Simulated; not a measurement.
Two isomers of C5H8: A = `C=C1CCC1`, B = `C1C[C@H]2C[C@@H]12`.

Computed with an electronic-structure code on PBE0-D4/def2-TZVP structures; ΔE is electronic, products minus reactants. CCSD(T)/CBS adds triple-zeta CCSD(T) − MP2 to the extrapolated MP2 energy (def2 sets, frozen cores). DFT in def2-TZVPP. B3LYP here is the variant with VWN-RPA as its local correlation; programs differ in this.

(1) Which isomer does CCSD(T)/CBS put lower? Give the gap. (Estimate.)

(2) Give E(B) − E(A) in kJ/mol with PBE-D4, B3LYP-D4, ωB97M-V, r2SCAN-D4, BLYP-D4, CCSD(T)/def2-SVP, B3LYP. (Best estimate.)

(3) Does the order hold for the free energy at 298.15 K (harmonic terms from PBE0-D4)? (Best estimate.)

Largest T1 diagnostic: 0.010.

Answers

(1) The calculation gave: A, by 31.4 kJ/mol.

(2) Computed: PBE-D4 27.8, B3LYP-D4 44.2, ωB97M-V 27.1, r2SCAN-D4 28.4, BLYP-D4 52.4, CCSD(T)/def2-SVP 29.3, B3LYP 44.7. None reverses the order clearly.

(3) The program gave: Yes: G(B) − G(A) = +38.4 kJ/mol.

From r2SCAN to r2SCAN0 (25 % exact exchange), in def2-TZVPP and without D4, E(B) − E(A) moves by −6.6 kJ/mol. Leaving LDA and LC-ωPBE aside and taking each functional with its dispersion term where it has one, the values, not all of them listed here, spread over 36.8 kJ/mol, from PBE-QIDH to BLYP-D4. LDA lies −16.8 kJ/mol from PBE without D4.

Wall-clock times of runs on species here (13 atoms): BLYP-D4/def2-TZVPP single point (2 runs), 1.5 to 2.3 s each; PBE0-D4/def2-TZVP vibrational analysis (2 runs), 95 s to 2.5 min each. They ran on 4 threads of Arm Neoverse V1 or Intel Xeon Platinum 8375C. The hosts were shared with other jobs. The program was a development build.
